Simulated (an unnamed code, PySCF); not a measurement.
The pair A = HF (SMILES F) (first 2 atoms), B = CH4 (SMILES C); geometry from B3LYP-D3(BJ)/def2-TZVP.
(charge 0, multiplicity 1):
```
atom    x (Å)    y (Å)    z (Å)
----  -------  -------  -------
F     -0.3093  -0.0240  -0.3173
H     -0.2490  -0.0113   0.6076
C     -0.0413  -0.0322   2.8911
H     -0.2445   0.9842   2.5513
H      0.0362  -0.0256   3.9767
H     -0.8561  -0.6979   2.6042
H      0.9016  -0.3884   2.4751
```

Cores are frozen in the correlated methods. CBS: X⁻³ extrapolation of the correlation energy, Hartree–Fock from the larger set.

Codes used: the unnamed code with Gaussian orbitals; PySCF for the dispersion terms. Each number belongs to the level named beside it.

The monomers are drawn apart, rigid, along the line of their centres of mass. Counterpoise-corrected interaction energies (kcal/mol):

```tsv
level	R = 4.093 Å	R = 5.010 Å
PBE/def2-TZVPPD	-0.6725	-0.1967
PBE-D3(BJ)/def2-TZVPPD	-0.9096	-0.2789
wB97M-V/def2-TZVPPD	-0.6663	-0.2230
CCSD(T)/CBS(aug-cc-pVDZ, aug-cc-pVTZ)	-0.7013	-0.2225
```

Q: R is the distance of the centres of mass. Find the local exponent m of E ∝ R⁻ᵐ between the two points.

A: 
m = ln(E₁/E₂)/ln(R₂/R₁): PBE/def2-TZVPPD 6.1; PBE-D3(BJ)/def2-TZVPPD 5.8; wB97M-V/def2-TZVPPD 5.4; CCSD(T)/CBS(aug-cc-pVDZ, aug-cc-pVTZ) 5.7. For scale, two fixed dipoles give m = 3, dipole and quadrupole 4, quadrupoles 5, and dispersion or dipole-induced dipole 6 at long range; at these distances several terms mix, and what is left of overlap and damping shifts m, so it need not match one of them.
